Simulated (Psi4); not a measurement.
**AlH2ClO (SMILES [OH][AlH][Cl]): M06-L/cc-pV(T+d)Z (sweep point 4)**

What is the vertical singlet–triplet gap of AlH2ClO at M06-L/cc-pV(T+d)Z (sweep point 4)? 

The calculation is run with Psi4 1.11.

2 further runs of the same task are left out: 1 that didn't finish, 1 set aside as unsound or not needed.

## 1. The system as given

AlH2ClO: 5 atoms, total charge 0, spin state singlet. As SMILES, `[OH][AlH][Cl]`. The shape is that of a PBE0-D4/def2-TZVP optimisation. This is one conformer, not always the lowest.

Bond lengths: O1–Al2 1.684 Å, Al2–Cl3 2.096 Å, O1–H4 0.956 Å, Al2–H5 1.563 Å. Angles: O1–Al2–Cl3 119.8°, O1–Al2–H5 119.3°, Cl3–Al2–H5 120.9°, Al2–O1–H4 124.3°.

## 2. A single-point energy at M06-L/cc-pV(T+d)Z (sweep point 4)

File calc.inp:

```
memory 1600 mb

molecule {
  0 1
  O     -1.110100     0.370900    -0.514400
  Al     0.431000     0.184900     0.137500
  Cl     1.114900    -1.725400     0.662800
  H     -1.719500    -0.349100    -0.669500
  H      1.333500     1.445000     0.342200
  units angstrom
  symmetry c1
}

set globals {
  basis cc-pV(T+d)Z
  reference rks
  puream true
  scf_type pk
  dft_radial_points 99
  dft_spherical_points 590
}

energy_value, wavefunction = energy('m06-l', return_wfn=True)
```

On the command line:

```console
$ psi4 -i calc.inp -o calc.out -n 1
```

calc.out:

```text
[...]
  Running in c1 symmetry.
[...]
  Nuclear repulsion =  129.301590769676494
[...]
  Multiplicity = 1
[...]
  Nalpha       = 20
  Nbeta        = 20
[...]
    Number of basis functions: 136
[...]
   @RKS iter   1:  -778.94578642181045   -2.84344e-01   6.41035e-03 DIIS/ADIIS
[...]
   @RKS iter   9:  -779.22001457327633   -1.02019e-07   6.61120e-07 DIIS
[...]
    Orbital Energies [Eh]
    ---------------------
    Doubly Occupied:
       1A   -101.178230     2A    -55.790456     3A    -18.968185
       4A     -9.396891     5A     -7.101216     6A     -7.098080
       7A     -7.097341     8A     -4.123187     9A     -2.634039
      10A     -2.628317    11A     -2.624671    12A     -0.964312
      13A     -0.777663    14A     -0.480676    15A     -0.386163
      16A     -0.328356    17A     -0.313776    18A     -0.311128
      19A     -0.296155    20A     -0.292207
[...]
  @RKS Final Energy:  -779.22001457327633
   => Energetics <=
    Nuclear Repulsion Energy =            129.3015907696764941
    One-Electron Energy =               -1335.8223349221107128
    Two-Electron Energy =                 483.6645667797695296
    DFT Exchange-Correlation Energy =     -56.3638372006116128
    Empirical Dispersion Energy =           0.0000000000000000
    VV10 Nonlocal Energy =                  0.0000000000000000
    Total Energy =                       -779.2200145732763303
[...]
 Multipole Moments:
 ------------------------------------------------------------------------------------
     Multipole            Electronic (a.u.)      Nuclear  (a.u.)        Total (a.u.)
 ------------------------------------------------------------------------------------
 L = 1.  Multiply by 2.5417464519 to convert [e a0] to [Debye]
 Dipole X            :          1.5095510           -1.8025124           -0.2929614
 Dipole Y            :         -2.4605498            2.4594517           -0.0010980
 Dipole Z            :          0.9331004           -1.0520314           -0.1189310
 Magnitude           :                                                    0.3161838
[...]
```

Wall time 37 s (1 thread of Intel Xeon Platinum 8488C (Sapphire Rapids), shared host); peak memory 1.2 GiB.

## 3. The triplet, same level

File input.dat:

```
memory 1600 mb

molecule {
  0 3
  O     -1.110100     0.370900    -0.514400
  Al     0.431000     0.184900     0.137500
  Cl     1.114900    -1.725400     0.662800
  H     -1.719500    -0.349100    -0.669500
  H      1.333500     1.445000     0.342200
  symmetry c1
}

set {
  basis                cc-pV(T+d)Z
  reference            uks
  puream               true
  scf_type             pk
  dft_radial_points    99
  dft_spherical_points 590
  maxiter              150
}

E, wfn = energy('m06-l', return_wfn=True)
```

On the command line:

```console
$ psi4 -i input.dat -o output.dat -n 1
```

output.dat:

```text
[...]
  Running in c1 symmetry.
[...]
  Nuclear repulsion =  129.301590769676494
[...]
  Multiplicity = 3
[...]
  Nalpha       = 21
  Nbeta        = 19
[...]
    Number of basis functions: 136
[...]
   @UKS iter   1:  -778.60681550558479    5.46267e-02   6.68043e-03 DIIS/ADIIS
[...]
   @UKS iter  33:  -778.98022031346613   -4.60852e-08   5.32456e-07 DIIS
[...]
   @S^2 Observed:                2.006225362E+00
[...]
    Orbital Energies [Eh]
    ---------------------
    Alpha Occupied:
       1A   -101.223379     2A    -55.779829     3A    -19.020445
       4A     -9.439844     5A     -7.147211     6A     -7.142347
       7A     -7.139019     8A     -4.115376     9A     -2.622590
      10A     -2.621939    11A     -2.620358    12A     -1.017975
      13A     -0.817433    14A     -0.522125    15A     -0.421478
      16A     -0.376227    17A     -0.362268    18A     -0.354257
      19A     -0.342656    20A     -0.331998    21A     -0.080605
    Alpha Virtual:
      22A     -0.055849    23A      0.016373    24A      0.062533
      25A      0.098443    26A      0.110350    27A      0.122799
[...]
  @UKS Final Energy:  -778.98022031346613
   => Energetics <=
    Nuclear Repulsion Energy =            129.3015907696764941
    One-Electron Energy =               -1334.6493612968758953
    Two-Electron Energy =                 482.6228944803816034
    DFT Exchange-Correlation Energy =     -56.2553442666482653
    Empirical Dispersion Energy =           0.0000000000000000
    VV10 Nonlocal Energy =                  0.0000000000000000
    Total Energy =                       -778.9802203134661340
[...]
 Multipole Moments:
 ------------------------------------------------------------------------------------
     Multipole            Electronic (a.u.)      Nuclear  (a.u.)        Total (a.u.)
 ------------------------------------------------------------------------------------
 L = 1.  Multiply by 2.5417464519 to convert [e a0] to [Debye]
 Dipole X            :          1.2531165           -1.8025124           -0.5493959
 Dipole Y            :         -2.8450603            2.4594517           -0.3856086
 Dipole Z            :          0.8691283           -1.0520314           -0.1829031
 Magnitude           :                                                    0.6956891
[...]
```

Wall time 2.3 min (1 thread of Intel Xeon Platinum 8488C (Sapphire Rapids), shared host); peak memory 1.2 GiB.

## 4. Summary of results

At M06-L/cc-pV(T+d)Z (sweep point 4):

| quantity | value |
| --- | --- |
| singlet: total energy | -779.22001 Eh |
| singlet: dipole moment | 0.80 D |
| singlet: HOMO energy | -7.95 eV |
| singlet: LUMO energy | -1.00 eV |
| singlet: HOMO–LUMO gap | 6.95 eV |
| triplet: total energy | -778.98022 Eh |
| triplet: dipole moment | 1.77 D |
| triplet: HOMO energy (highest over α and β) | -2.19 eV |
| triplet: ⟨S²⟩ | 2.006 |
| vertical energy of the triplet above the singlet | 6.525 eV |

In words: At this shape the triplet lies 6.53 eV (630 kJ/mol) above the singlet.
